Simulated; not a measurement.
## Nudged elastic band run: BH$_{8}$NSi

Input file:

```yaml
crystal:
  periodic: [false, false, false]
  atoms:
    - { symbol: B, position_ang: [0.190256, -0.72211, -0.032477] }
    - { symbol: "N", position_ang: [-0.071343, -0.531374, 1.323819] }
    - { symbol: H, position_ang: [-1.005558, -0.481786, 1.708614] }
    - { symbol: H, position_ang: [0.652708, -0.441012, 2.024646] }
    - { symbol: H, position_ang: [1.327578, -0.776341, -0.400408] }
    - { symbol: H, position_ang: [-0.731141, -0.827101, -0.789336] }
    - { symbol: Si, position_ang: [-0.362325, 2.944026, 1.356928] }
    - { symbol: H, position_ang: [-1.685486, 2.34155, 1.053296] }
    - { symbol: H, position_ang: [-0.526827, 4.413876, 1.520669] }
    - { symbol: H, position_ang: [0.59121, 2.674518, 0.252674] }
    - { symbol: H, position_ang: [0.162028, 2.378754, 2.628476] }
basis:
  gaussian: { orbitals: "6-31G*" }
hamiltonian:
  xc: b3lyp
  dispersion: d4
neb:
  order_check: false
  images: 5
  f_tol: 0.05
  max_iterations: 60
  final_atoms:
    - { symbol: B, position_ang: [0.22032658, 0.48908336, 0.40896719] }
    - { symbol: "N", position_ang: [-0.0424826, -0.15276287, 1.91552763] }
    - { symbol: H, position_ang: [-1.03400728, -0.14647779, 2.1601173] }
    - { symbol: H, position_ang: [0.27922309, -1.12119313, 1.95849307] }
    - { symbol: H, position_ang: [1.4151843, 0.40682168, 0.24126555] }
    - { symbol: H, position_ang: [-0.40627104, -0.22005573, -0.34406889] }
    - { symbol: Si, position_ang: [-0.43761634, 2.40984836, 0.40719043] }
    - { symbol: H, position_ang: [-1.90098877, 2.55382848, 0.72834049] }
    - { symbol: H, position_ang: [0.23492852, 3.28194644, 1.43344611] }
    - { symbol: H, position_ang: [-0.24151008, 3.10268875, -0.90154516] }
    - { symbol: H, position_ang: [0.45431362, 0.36927245, 2.63916728] }
  initial_path:
    images:
      - { positions_ang: [[0.190256, -0.72211, -0.032477], [-0.071343, -0.531374, 1.323819], [-1.005558, -0.481786, 1.708614], [0.652708, -0.441012, 2.024646], [1.327578, -0.776341, -0.400408], [-0.731141, -0.827101, -0.789336], [-0.362325, 2.944026, 1.356928], [-1.685486, 2.34155, 1.053296], [-0.526827, 4.413876, 1.520669], [0.59121, 2.674518, 0.252674], [0.162028, 2.378754, 2.628476]] }
      - { positions_ang: [[0.15087133, -0.49720724, -6.959e-05], [-0.06598577, -0.33715494, 1.53517955], [-0.99162512, -0.38845122, 1.95303748], [0.69585729, -0.17420674, 2.19313008], [1.26509946, -0.53987291, -0.42011496], [-0.79281484, -0.5812922, -0.72512192], [-0.33227383, 2.66267029, 1.11852249], [-1.65984766, 2.39756719, 0.77553916], [-0.40300405, 3.68930888, 1.7105387], [0.63536076, 2.76480751, 0.16501965], [0.03946242, 1.97683139, 2.34124036]] }
      - { positions_ang: [[0.11148666, -0.27230448, 0.03233783], [-0.06062853, -0.14293589, 1.74654009], [-0.97769223, -0.29511644, 2.19746097], [0.73900659, 0.09259852, 2.36161417], [1.20262092, -0.30340483, -0.43982192], [-0.85448867, -0.33548339, -0.66090783], [-0.30222267, 2.38131458, 0.88011698], [-1.63420932, 2.45358438, 0.49778231], [-0.27918111, 2.96474176, 1.9004084], [0.67951152, 2.85509701, 0.07736529], [-0.08310315, 1.57490877, 2.05400472]] }
      - { positions_ang: [[0.07210199, -0.04740172, 0.06474524], [-0.0552713, 0.05128317, 1.95790064], [-0.96375935, -0.20178166, 2.44188445], [0.78215588, 0.35940378, 2.53009825], [1.14014238, -0.06693674, -0.45952888], [-0.91616251, -0.08967459, -0.59669375], [-0.2721715, 2.09995888, 0.64171147], [-1.60857098, 2.50960156, 0.22002547], [-0.15535816, 2.24017464, 2.0902781], [0.72366228, 2.94538652, -0.01028906], [-0.20566873, 1.17298616, 1.76676907]] }
      - { positions_ang: [[0.12151018, 0.13142664, 0.17948589], [-0.0510084, -0.01673218, 1.9437763], [-0.98717533, -0.18334704, 2.34796207], [0.61451162, -0.13412853, 2.33956319], [1.23182302, 0.09098273, -0.22593073], [-0.74619869, -0.13313497, -0.51248546], [-0.32731978, 2.20325537, 0.56353779], [-1.70604358, 2.52434387, 0.38946381], [-0.0252626, 2.58743191, 1.8713341], [0.40193816, 2.9978206, -0.30737442], [0.01432539, 0.90508159, 2.05756848]] }
      - { positions_ang: [[0.17091838, 0.310255, 0.29422654], [-0.0467455, -0.08474752, 1.92965196], [-1.0105913, -0.16491241, 2.25403969], [0.44686736, -0.62766083, 2.14902813], [1.32350366, 0.24890221, 0.00766741], [-0.57623486, -0.17659535, -0.42827717], [-0.38246806, 2.30655187, 0.48536411], [-1.80351617, 2.53908617, 0.55890215], [0.10483296, 2.93468917, 1.6523901], [0.08021404, 3.05025467, -0.60445979], [0.23431951, 0.63717702, 2.34836788]] }
      - { positions_ang: [[0.22032658, 0.48908336, 0.40896719], [-0.0424826, -0.15276287, 1.91552763], [-1.03400728, -0.14647779, 2.1601173], [0.27922309, -1.12119313, 1.95849307], [1.4151843, 0.40682168, 0.24126555], [-0.40627104, -0.22005573, -0.34406889], [-0.43761634, 2.40984836, 0.40719043], [-1.90098877, 2.55382848, 0.72834049], [0.23492852, 3.28194644, 1.43344611], [-0.24151008, 3.10268875, -0.90154516], [0.45431362, 0.36927245, 2.63916728]] }
```

Run as:

```bash
$ dft run input.yaml --threads 1 --pin off --max-ram 2048MiB --backend cpu --events-out ev --progress --plain --runs-dir out
```

Output, in part (warnings, iteration lines, the closing report on the highest movable image, with atoms numbered from 0):

```
NEB end point (image 0): max|allowed force component| = 1.285e-2 eV/Å (the criterion of neb.relax_end_points is 1.000e-2)
NEB end point (image 6): max|allowed force component| = 5.774e-3 eV/Å (the criterion of neb.relax_end_points is 1.000e-2)
NEB iter   1: max|band force component| = 1.956e1 eV/Å  barrier→ = 7.1011 eV  barrier← = 6.7347 eV  Δτ_max = 0.2000 Å  (162 SCF iters)
NEB iter   2: max|band force component| = 4.446e0 eV/Å  barrier→ = 3.9677 eV  barrier← = 3.6013 eV  Δτ_max = 0.2000 Å  (130 SCF iters)
NEB iter   3: max|band force component| = 5.832e0 eV/Å  barrier→ = 2.4641 eV  barrier← = 2.0976 eV  Δτ_max = 0.1029 Å  (128 SCF iters)
NEB iter   4: max|band force component| = 2.171e0 eV/Å  barrier→ = 1.7973 eV  barrier← = 1.4308 eV  Δτ_max = 0.2000 Å  (124 SCF iters)
NEB iter   5: max|band force component| = 1.347e0 eV/Å  barrier→ = 2.1586 eV  barrier← = 1.7921 eV  Δτ_max = 0.1976 Å  (120 SCF iters)
NEB iter   6: max|band force component| = 8.520e-1 eV/Å  barrier→ = 2.4818 eV  barrier← = 2.1154 eV  Δτ_max = 0.1997 Å  (120 SCF iters)
NEB iter   7: max|band force component| = 8.228e-1 eV/Å  barrier→ = 2.8961 eV  barrier← = 2.5296 eV  Δτ_max = 0.1966 Å  (119 SCF iters)
NEB iter   8: max|band force component| = 2.533e0 eV/Å  barrier→ = 2.8528 eV  barrier← = 2.4863 eV  Δτ_max = 0.0992 Å  (120 SCF iters)
NEB iter   9: max|band force component| = 8.398e-1 eV/Å  barrier→ = 2.8295 eV  barrier← = 2.4630 eV  Δτ_max = 0.1978 Å  (120 SCF iters)
NEB iter  10: max|band force component| = 9.431e-1 eV/Å  barrier→ = 3.0518 eV  barrier← = 2.6853 eV  Δτ_max = 0.0988 Å  (120 SCF iters)
NEB iter  11: max|band force component| = 1.050e0 eV/Å  barrier→ = 3.1065 eV  barrier← = 2.7400 eV  Δτ_max = 0.0499 Å  (118 SCF iters)
NEB iter  12: max|band force component| = 9.475e-1 eV/Å  barrier→ = 3.0952 eV  barrier← = 2.7288 eV  Δτ_max = 0.0501 Å  (119 SCF iters)
NEB iter  13: max|band force component| = 8.590e-1 eV/Å  barrier→ = 3.0665 eV  barrier← = 2.7001 eV  Δτ_max = 0.0485 Å  (120 SCF iters)
NEB iter  14: max|band force component| = 9.277e-1 eV/Å  barrier→ = 2.9855 eV  barrier← = 2.6191 eV  Δτ_max = 0.0468 Å  (122 SCF iters)
NEB iter  15: max|band force component| = 1.478e0 eV/Å  barrier→ = 2.8597 eV  barrier← = 2.4932 eV  Δτ_max = 0.0943 Å  (118 SCF iters)
NEB iter  16: max|band force component| = 2.683e0 eV/Å  barrier→ = 2.5058 eV  barrier← = 2.1394 eV  Δτ_max = 0.0449 Å  (115 SCF iters)
NEB iter  17: max|band force component| = 2.758e0 eV/Å  barrier→ = 2.2816 eV  barrier← = 1.9151 eV  Δτ_max = 0.0932 Å  (112 SCF iters)
NEB iter  18: max|band force component| = 2.623e0 eV/Å  barrier→ = 1.8745 eV  barrier← = 1.5081 eV  Δτ_max = 0.1885 Å  (119 SCF iters)
NEB iter  19: max|band force component| = 1.092e0 eV/Å  barrier→ = 1.0536 eV  barrier← = 0.6871 eV  Δτ_max = 0.2000 Å  (120 SCF iters)
NEB iter  20: max|band force component| = 2.246e0 eV/Å  barrier→ = 1.0015 eV  barrier← = 0.6351 eV  Δτ_max = 0.1004 Å  (119 SCF iters)
NEB iter  21: max|band force component| = 5.930e-1 eV/Å  barrier→ = 0.8471 eV  barrier← = 0.4806 eV  Δτ_max = 0.1760 Å  (114 SCF iters)
NEB iter  22: max|band force component| = 9.604e-1 eV/Å  barrier→ = 0.8048 eV  barrier← = 0.4384 eV  CI = image 4  Δτ_max = 0.1955 Å  (120 SCF iters)
NEB iter  23: max|band force component| = 3.333e0 eV/Å  barrier→ = 1.3795 eV  barrier← = 1.0131 eV  CI = image 4  Δτ_max = 0.1008 Å  (116 SCF iters)
NEB iter  24: max|band force component| = 3.193e0 eV/Å  barrier→ = 1.5170 eV  barrier← = 1.1506 eV  CI = image 4  Δτ_max = 0.2000 Å  (115 SCF iters)
NEB iter  25: max|band force component| = 2.676e0 eV/Å  barrier→ = 1.8554 eV  barrier← = 1.4890 eV  CI = image 4  Δτ_max = 0.1997 Å  (111 SCF iters)
NEB iter  26: max|band force component| = 2.275e0 eV/Å  barrier→ = 2.1457 eV  barrier← = 1.7793 eV  CI = image 4  Δτ_max = 0.2000 Å  (115 SCF iters)
NEB iter  27: max|band force component| = 1.640e0 eV/Å  barrier→ = 2.4297 eV  barrier← = 2.0633 eV  CI = image 4  Δτ_max = 0.1974 Å  (114 SCF iters)
NEB iter  28: max|band force component| = 1.098e0 eV/Å  barrier→ = 2.5220 eV  barrier← = 2.1556 eV  CI = image 4  Δτ_max = 0.2000 Å  (115 SCF iters)
NEB iter  29: max|band force component| = 6.515e-1 eV/Å  barrier→ = 2.3903 eV  barrier← = 2.0238 eV  CI = image 4  Δτ_max = 0.2000 Å  (114 SCF iters)
NEB iter  30: max|band force component| = 5.873e-1 eV/Å  barrier→ = 2.3727 eV  barrier← = 2.0062 eV  CI = image 4  Δτ_max = 0.1114 Å  (117 SCF iters)
NEB iter  31: max|band force component| = 4.719e-1 eV/Å  barrier→ = 2.3481 eV  barrier← = 1.9817 eV  CI = image 4  Δτ_max = 0.1586 Å  (117 SCF iters)
NEB iter  32: max|band force component| = 3.282e-1 eV/Å  barrier→ = 2.3123 eV  barrier← = 1.9458 eV  CI = image 4  Δτ_max = 0.0962 Å  (111 SCF iters)
NEB iter  33: max|band force component| = 3.454e-1 eV/Å  barrier→ = 2.2823 eV  barrier← = 1.9159 eV  CI = image 4  Δτ_max = 0.0488 Å  (115 SCF iters)
NEB iter  34: max|band force component| = 2.758e-1 eV/Å  barrier→ = 2.2739 eV  barrier← = 1.9075 eV  CI = image 4  Δτ_max = 0.0488 Å  (114 SCF iters)
NEB iter  35: max|band force component| = 2.468e-1 eV/Å  barrier→ = 2.2665 eV  barrier← = 1.9001 eV  CI = image 4  Δτ_max = 0.0487 Å  (115 SCF iters)
NEB iter  36: max|band force component| = 1.299e-1 eV/Å  barrier→ = 2.2601 eV  barrier← = 1.8937 eV  CI = image 4  Δτ_max = 0.0974 Å  (112 SCF iters)
NEB iter  37: max|band force component| = 2.723e-1 eV/Å  barrier→ = 2.2505 eV  barrier← = 1.8840 eV  CI = image 4  Δτ_max = 0.0488 Å  (111 SCF iters)
NEB iter  38: max|band force component| = 1.784e-1 eV/Å  barrier→ = 2.2470 eV  barrier← = 1.8805 eV  CI = image 4  Δτ_max = 0.0488 Å  (114 SCF iters)
NEB iter  39: max|band force component| = 1.262e-1 eV/Å  barrier→ = 2.2443 eV  barrier← = 1.8779 eV  CI = image 4  Δτ_max = 0.0488 Å  (114 SCF iters)
NEB iter  40: max|band force component| = 1.172e-1 eV/Å  barrier→ = 2.2427 eV  barrier← = 1.8763 eV  CI = image 4  Δτ_max = 0.0487 Å  (115 SCF iters)
NEB iter  41: max|band force component| = 5.667e-2 eV/Å  barrier→ = 2.2425 eV  barrier← = 1.8760 eV  CI = image 4  Δτ_max = 0.0974 Å  (112 SCF iters)
NEB iter  42: max|band force component| = 5.382e-2 eV/Å  barrier→ = 2.2420 eV  barrier← = 1.8755 eV  CI = image 4  Δτ_max = 0.0974 Å  (107 SCF iters)
NEB iter  43: max|band force component| = 4.510e-2 eV/Å  barrier→ = 2.2419 eV  barrier← = 1.8755 eV  CI = image 4  Δτ_max = 0.0000 Å  (224 SCF iters)
Total energy: -10172.97492242 eV, -373.8499329090 hartree
Atom 0 at    -0.250125     0.219325     0.541329 Å, force    -0.005265    -0.008985    -0.004743 eV/Å
Atom 1 at     0.364801    -0.305234     1.896801 Å, force    -0.004719     0.006718    -0.013682 eV/Å
Atom 2 at    -0.247259    -0.780477     2.546738 Å, force     0.002882    -0.002045     0.001520 eV/Å
Atom 3 at     1.307951    -0.670228     1.883397 Å, force     0.000249     0.001879     0.005662 eV/Å
Atom 4 at     0.484791     0.132023    -0.401600 Å, force    -0.000358    -0.002540    -0.002214 eV/Å
Atom 5 at    -1.415693    -0.021196     0.396940 Å, force     0.000803     0.000355     0.000141 eV/Å
Atom 6 at    -0.395722     2.461640     0.625155 Å, force     0.004833    -0.001812    -0.000327 eV/Å
Atom 7 at    -0.981746     2.598072    -0.734564 Å, force     0.000077     0.001038    -0.000143 eV/Å
Atom 8 at    -1.341298     3.076023     1.603360 Å, force    -0.001008     0.001401     0.000652 eV/Å
Atom 9 at     0.868509     3.254451     0.668844 Å, force    -0.001130     0.003407    -0.000442 eV/Å
Atom 10 at     0.146891     1.008602     1.620502 Å, force     0.003635     0.000583     0.013576 eV/Å
Dipole moment:     0.188022    -0.285953     0.392824 e Å
```

The run converged. Neighbouring images differ by up to 2.1 eV, so the band resolves the path poorly. A vibrational analysis at the climbing image gives one clearly imaginary mode, 1499i cm⁻¹: a first-order saddle point. The orbitals stay closed-shell, which can raise the energy where a bond breaks towards radicals; this wasn't checked here.

Final band (atoms are numbered from 1 in the order of the input):

```tsv
image	path coordinate (Å)	energy (kcal/mol)	Si7–H11 (Å)	B1–Si7 (Å)	N2–H11 (Å)
0	0.00	0.0	1.49	3.96	3.20
1	1.67	0.0	1.49	3.97	3.19
2	3.35	1.0	1.48	3.80	3.22
3	5.02	3.1	1.48	3.40	2.68
4	6.69	51.7	1.84	2.25	1.36
5	9.35	9.4	3.29	2.04	1.02
6	12.01	8.5	3.15	2.03	1.02
```

The run took 9.1 min on 1 thread of Arm Neoverse V1, with other jobs on the host, peak memory 0.13 GiB.
